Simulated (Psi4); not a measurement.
# PH3 (phosphine) at DSD-PBEP86/aug-cc-pVTZ, part 2 of 2

Psi4 1.11.

## (3) The distorted shape at the same level

Contents of job.json:

```json
{
  "schema_name": "qcschema_input",
  "schema_version": 1,
  "molecule": {
    "schema_name": "qcschema_molecule",
    "schema_version": 2,
    "symbols": ["P", "H", "H", "H"],
    "geometry": [0.95364651, -1.89254749, -0.34157178, 1.49202948, -1.33980259, 2.22807781, -1.60031835, -2.52844033, 0.17923674, 0.05423514, 1.93413469, -1.20356657],
    "molecular_charge": 0,
    "molecular_multiplicity": 1,
    "fix_symmetry": "c1",
    "fix_com": true,
    "fix_orientation": true
  },
  "driver": "energy",
  "model": {
    "method": "dsd-pbep86",
    "basis": "aug-cc-pVTZ"
  },
  "keywords": {
    "puream": true,
    "e_convergence": 1e-09,
    "d_convergence": 1e-08,
    "scf_type": "pk",
    "dft_radial_points": 99,
    "dft_spherical_points": 590,
    "num_frozen_docc": 5
  }
}
```

Command:

```bash
$ psi4 --qcschema job.json -n 1 --memory 1600MB
```

stdout:

```text
Psi4 1.11 release

  ==> Input QCSchema <==

--------------------------------------------------------------------------
{'id': None,
 'molecule': {'extras': {},
              'fix_com': True,
              'fix_orientation': True,
              'fix_symmetry': 'c1',
              'geometry': [0.95364651, -1.89254749, -0.34157178, 1.49202948, -1.33980259, 2.22807781, -1.60031835,
                           -2.52844033, 0.17923674, 0.05423514, 1.93413469, -1.20356657],
              'molecular_charge': 0.0,
              'molecular_multiplicity': 1.0,
              'name': 'H3P',
              'provenance': {'creator': 'QCElemental',
                             'routine': 'qcelemental.molparse.from_schema',
                             'version': '0.51.2'},
              'schema_name': 'qcschema_molecule',
              'schema_version': 3,
              'symbols': ['P', 'H', 'H', 'H'],
              'validated': True},
 'provenance': {'creator': 'QCElemental', 'routine': 'qcelemental.models.v1.results', 'version': '0.51.2'},
 'schema_name': 'qcschema_atomic_input',
 'schema_version': 2,
 'specification': {'driver': 'energy',
                   'extras': {},
                   'keywords': {'d_convergence': 1e-08,
                                'dft_radial_points': 99,
                                'dft_spherical_points': 590,
                                'e_convergence': 1e-09,
                                'num_frozen_docc': 5,
                                'puream': True,
                                'scf_type': 'pk'},
                   'model': {'basis': 'aug-cc-pVTZ', 'method': 'dsd-pbep86'},
                   'program': '',
                   'protocols': {'error_correction': {'default_policy': True, 'policies': None},
                                 'native_files': 'none',
                                 'schema_name': 'qcschema_atomic_protocols',
                                 'stdout': True,
                                 'wavefunction': 'none'},
                   'schema_name': 'qcschema_atomic_specification'}}
--------------------------------------------------------------------------

   => Loading Basis Set <=

    Name: AUG-CC-PVTZ
    Role: ORBITAL
    Keyword: BASIS

         ---------------------------------------------------------
                                   SCF
                              RKS Reference
                        1 Threads,   1525 MiB Core
         ---------------------------------------------------------

  ==> Geometry <==

    Molecular point group: c1
    Full point group: C1

    Geometry (in Bohr), charge = 0, multiplicity = 1:

       Center              X                  Y                   Z               Mass
    ------------   -----------------  -----------------  -----------------  -----------------
         P            0.953646510000    -1.892547490000    -0.341571780000    30.973761998420
         H            1.492029480000    -1.339802590000     2.228077810000     1.007825032230
         H           -1.600318350000    -2.528440330000     0.179236740000     1.007825032230
         H            0.054235140000     1.934134690000    -1.203566570000     1.007825032230

  Running in c1 symmetry.

  Rotational constants: A =      3.71418  B =      0.38221  C =      0.38000 [cm^-1]
  Rotational constants: A = 111348.43165  B =  11458.25951  C =  11392.00047 [MHz]
  Nuclear repulsion =   15.569137289466799

  Charge       = 0
  Multiplicity = 1
  Electrons    = 18
  Nalpha       = 9
  Nbeta        = 9

  ==> Algorithm <==

  SCF Algorithm Type is PK.
  DIIS enabled.
  MOM disabled.
  Fractional occupation disabled.
  Guess Type is SAD.
  Energy threshold   = 1.00e-09
  Density threshold  = 1.00e-08
  Integral threshold = 1.00e-12

  ==> Primary Basis <==

  Basis Set: AUG-CC-PVTZ
    Blend: AUG-CC-PVTZ
    Number of shells: 43
    Number of basis functions: 119
    Number of Cartesian functions: 134
    Spherical Harmonics?: true
    Max angular momentum: 3

  ==> DFT Potential <==

   => LibXC <=

    Version 7.1.2

   => Composite Functional: DSD-PBEP86 <=

    DSD-PBEP86 SCS Double Hybrid XC Functional (not dispersion corrected)

    Deriv               =              1
    GGA                 =           TRUE
    Meta                =          FALSE

    Exchange Hybrid     =           TRUE
    MP2 Hybrid          =           TRUE

   => Exchange Functionals <=

    0.2800     XC_GGA_X_PBE

   => Exact (HF) Exchange <=

    0.7200               HF

   => Correlation Functionals <=

    0.4400     XC_GGA_C_P86

   => MP2 Correlation <=

    MP2 SCS Hybrid      =           TRUE
    MP2 OS Alpha        =       0.510000
    MP2 SS Alpha        =       0.360000

   => LibXC Density Thresholds  <==

    XC_GGA_C_P86:  1.00E-15
    XC_GGA_X_PBE:  1.00E-15

   => Molecular Quadrature <=

    Radial Scheme          =       TREUTLER
    Pruning Scheme         =           NONE
    Nuclear Scheme         =       TREUTLER

    Blocking Scheme        =         OCTREE
    BS radius alpha        =              1
    Pruning alpha          =              1
    Radial Points          =             99
    Spherical Points       =            590
    Total Points           =         227816
    Total Blocks           =           1695
    Max Points             =            256
    Max Functions          =            119
    Weights Tolerance      =       1.00E-15

  ==> Integral Setup <==

  Using in-core PK algorithm.
   Calculation information:
      Number of atoms:                   4
      Number of AO shells:              43
      Number of primitives:             97
      Number of atomic orbitals:       134
      Number of basis functions:       119

      Integral cutoff                 1.00e-12
      Number of threads:                 1

  Performing in-core PK
  Using 50986740 doubles for integral storage.
  We computed 447895 shell quartets total.
  Whereas there are 447931 unique shell quartets.

  ==> DiskJK: Disk-Based J/K Matrices <==

    J tasked:                  Yes
    K tasked:                  Yes
    wK tasked:                  No
    Memory [MiB]:             1029
    Schwarz Cutoff:          1E-12

  Cached 14.3% of DFT collocation blocks in 0.108 [GiB].

  Minimum eigenvalue in the overlap matrix is 2.0381978968E-04.
  Reciprocal condition number of the overlap matrix is 2.6966695569E-05.
    Using symmetric orthogonalization.

  ==> Pre-Iterations <==

  SCF Guess: Superposition of Atomic Densities via on-the-fly atomic UHF (no occupation information).

   -------------------------
    Irrep   Nso     Nmo
   -------------------------
     A        119     119
   -------------------------
    Total     119     119
   -------------------------

  ==> Iterations <==

                        Total Energy        Delta E     RMS |[F,P]|

   @RKS iter SAD:  -342.19382700118666   -3.42194e+02   0.00000e+00
   @RKS iter   1:  -342.63428000507008   -4.40453e-01   2.00074e-03 DIIS/ADIIS
   @RKS iter   2:  -342.66565016127436   -3.13702e-02   1.28362e-03 DIIS/ADIIS
   @RKS iter   3:  -342.68110342946045   -1.54533e-02   1.27333e-04 DIIS/ADIIS
   @RKS iter   4:  -342.68154518229704   -4.41753e-04   2.76806e-05 DIIS
   @RKS iter   5:  -342.68155963117243   -1.44489e-05   5.55699e-06 DIIS
   @RKS iter   6:  -342.68156028387364   -6.52701e-07   8.65547e-07 DIIS
   @RKS iter   7:  -342.68156030585760   -2.19840e-08   2.12136e-07 DIIS
   @RKS iter   8:  -342.68156030743336   -1.57576e-09   7.68931e-08 DIIS
   @RKS iter   9:  -342.68156030765311   -2.19757e-10   1.76652e-08 DIIS
   @RKS iter  10:  -342.68156030766693   -1.38130e-11   2.87643e-09 DIIS
  Energy and wave function converged.

  ==> Post-Iterations <==

   Electrons on quadrature grid:
      Ntotal   =   18.0000002723 ; deviation = 2.723e-07

    Orbital Energies [Eh]
    ---------------------

    Doubly Occupied:

       1A    -78.986280     2A     -7.203370     3A     -5.186292
       4A     -5.185478     5A     -5.183661     6A     -0.772955
       7A     -0.490323     8A     -0.406811     9A     -0.347713

    Virtual:

      10A     -0.018272    11A      0.026805    12A      0.044430
      13A      0.055084    14A      0.067175    15A      0.068514
      16A      0.089137    17A      0.119657    18A      0.130712
      19A      0.157262    20A      0.158603    21A      0.160719
      22A      0.223913    23A      0.247472    24A      0.268628
      25A      0.276559    26A      0.276868    27A      0.289124
      28A      0.296771    29A      0.301086    30A      0.305072
      31A      0.309209    32A      0.341267    33A      0.341475
      34A      0.499630    35A      0.501751    36A      0.505887
      37A      0.535362    38A      0.545079    39A      0.567668
      40A      0.580110    41A      0.594810    42A      0.644309
      43A      0.665470    44A      0.685725    45A      0.694488
      46A      0.711666    47A      0.717845    48A      0.722994
      49A      0.766180    50A      0.812922    51A      0.814851
      52A      0.880384    53A      0.896439    54A      0.931657
      55A      0.934692    56A      0.940336    57A      0.976148
      58A      0.994579    59A      1.043216    60A      1.043284
      61A      1.070194    62A      1.073822    63A      1.092623
      64A      1.162385    65A      1.181472    66A      1.194155
      67A      1.196897    68A      1.209135    69A      1.353420
      70A      1.422028    71A      1.427226    72A      1.490023
      73A      1.500031    74A      1.538493    75A      1.588638
      76A      1.614637    77A      1.742448    78A      1.747465
      79A      1.783339    80A      1.796791    81A      1.851868
      82A      1.875197    83A      2.046106    84A      2.071520
      85A      2.126713    86A      2.136133    87A      2.215938
      88A      2.253377    89A      2.503880    90A      2.574857
      91A      2.760921    92A      2.956902    93A      3.256401
      94A      3.381979    95A      3.789233    96A      3.822003
      97A      3.824660    98A      3.862421    99A      3.870500
     100A      3.920480   101A      3.930409   102A      3.933508
     103A      4.008037   104A      4.040394   105A      4.043310
     106A      4.081747   107A      4.202892   108A      4.203736
     109A      4.280645   110A      4.358614   111A      4.383062
     112A      4.407237   113A      4.453337   114A      4.486807
     115A      4.579637   116A      4.619637   117A      4.736527
     118A      5.142979   119A      7.118122

    Final Occupation by Irrep:
              A
    DOCC [     9 ]
    NA   [     9 ]
    NB   [     9 ]

  @RKS Final Energy:  -342.68156030766693

   => Energetics <=

    Nuclear Repulsion Energy =             15.5691372894667985
    One-Electron Energy =                -504.1046150159272088
    Two-Electron Energy =                 152.7175237554378100
    DFT Exchange-Correlation Energy =      -6.8636063366443425
    Empirical Dispersion Energy =           0.0000000000000000
    VV10 Nonlocal Energy =                  0.0000000000000000
    Total Energy =                       -342.6815603076669277

Computation Completed

Properties will be evaluated at   0.000000,   0.000000,   0.000000 [a0]

Properties computed using the SCF density matrix

 Multipole Moments:

 ------------------------------------------------------------------------------------
     Multipole            Electronic (a.u.)      Nuclear  (a.u.)        Total (a.u.)
 ------------------------------------------------------------------------------------

 L = 1.  Multiply by 2.5417464519 to convert [e a0] to [Debye]
 Dipole X            :        -14.3334595           14.2506439           -0.0828156
 Dipole Y            :         30.0551354          -30.3223206           -0.2671852
 Dipole Z            :          4.1997824           -3.9198287            0.2799537
 Magnitude           :                                                    0.3957530

 ------------------------------------------------------------------------------------

	total time  =         25 seconds =       0.42 minutes

   => Loading Basis Set <=

    Name: (AUG-CC-PVTZ AUX)
    Role: RIFIT
    Keyword: DF_BASIS_MP2

	 --------------------------------------------------------
	                          DF-MP2
	      2nd-Order Density-Fitted Moller-Plesset Theory
	              RMP2 Wavefunction,   1 Threads

	 --------------------------------------------------------

   => Auxiliary Basis Set <=

  Basis Set: (AUG-CC-PVTZ AUX)
    Blend: AUG-CC-PVTZ-RI
    Number of shells: 79
    Number of basis functions: 285
    Number of Cartesian functions: 356
    Spherical Harmonics?: true
    Max angular momentum: 4

	 --------------------------------------------------------
	                 NBF =   119, NAUX =   285
	 --------------------------------------------------------
	   CLASS    FOCC     OCC    AOCC    AVIR     VIR    FVIR
	   PAIRS       5       9       4     110     110       0
	 --------------------------------------------------------

	-----------------------------------------------------------
	 ==================> DF-MP2 Energies <====================
	-----------------------------------------------------------
	 Reference Energy          =    -342.6815603076669277 [Eh]
	 Singles Energy            =      -0.0000000000000000 [Eh]
	 Same-Spin Energy          =      -0.0323366284315369 [Eh]
	 Opposite-Spin Energy      =      -0.1729947249352552 [Eh]
	 Correlation Energy        =      -0.2053313533667920 [Eh]
	 Total Energy              =    -342.8868916610337010 [Eh]
	-----------------------------------------------------------
	 ================> DF-SCS-MP2 Energies <==================
	-----------------------------------------------------------
	 SCS Same-Spin Scale       =       0.3600000000000000 [-]
	 SCS Opposite-Spin Scale   =       0.5100000000000000 [-]
	 SCS Same-Spin Energy      =      -0.0116411862353533 [Eh]
	 SCS Opposite-Spin Energy  =      -0.0882273097169801 [Eh]
	 SCS Correlation Energy    =      -0.2183725460661518 [Eh]
	 SCS Total Energy          =    -342.8999328537331053 [Eh]
	-----------------------------------------------------------

    DSD-PBEP86 Energy Summary
    -------------------------
    DFT Reference Energy                  =  -342.6815603076669277
    Scaled MP2 Correlation                =    -0.0998684959523334
    @Final double-hybrid DFT total energy =  -342.7814288036192352

	total time  =          1 seconds =       0.02 minutes

    Psi4 run time: 0:00:25.58
```

The result, in JSON:

```text
{
 "driver": "energy",
 "model": {
  "method": "dsd-pbep86",
  "basis": "aug-cc-pVTZ"
 },
 "success": true,
 "return_result": -342.78142880361924,
 "properties": {
  "calcinfo_nbasis": 119,
  "calcinfo_nmo": 119,
  "calcinfo_nalpha": 9,
  "calcinfo_nbeta": 9,
  "calcinfo_natom": 4,
  "nuclear_repulsion_energy": 15.569137289466799,
  "return_energy": -342.78142880361924,
  "scf_one_electron_energy": -504.1046150159272,
  "scf_two_electron_energy": 152.7175237554378,
  "scf_xc_energy": -6.8636063366443425,
  "scf_dipole_moment": [-0.08281562556501676, -0.26718522332296146, 0.27995365940988526],
  "scf_total_energy": -342.6815603076669,
  "scf_iterations": 10
 }
}
```

It took 27 s on 1 thread of Intel Xeon Platinum 8375C at 2.90GHz (Ice Lake), shared host; peak memory 0.9 GiB.

## (4) What came out

What follows sums up all 2 parts.

At DSD-PBEP86/aug-cc-pVTZ, 5 core orbitals frozen:

| quantity | value |
| --- | --- |
| first shape: total energy | -342.85827 Eh |
| first shape: HOMO energy (SCF part's orbitals) | -9.68 eV |
| first shape: LUMO energy (SCF part's orbitals) | 0.47 eV |
| first shape: HOMO–LUMO gap (SCF part's orbitals) | 10.15 eV |
| distorted shape: total energy | -342.78143 Eh |
| distorted shape: HOMO energy (SCF part's orbitals) | -9.46 eV |
| distorted shape: LUMO energy (SCF part's orbitals) | -0.50 eV |
| distorted shape: HOMO–LUMO gap (SCF part's orbitals) | 8.96 eV |
| energy change with the P1–H4 bond stretched from 1.420 to 2.130 Å | 2.091 eV |

**Reading.** With the P1–H4 bond stretched from 1.420 to 2.130 Å the energy rises by 2.09 eV (202 kJ/mol). The first shape isn't relaxed at this level, so the change isn't measured from a minimum.
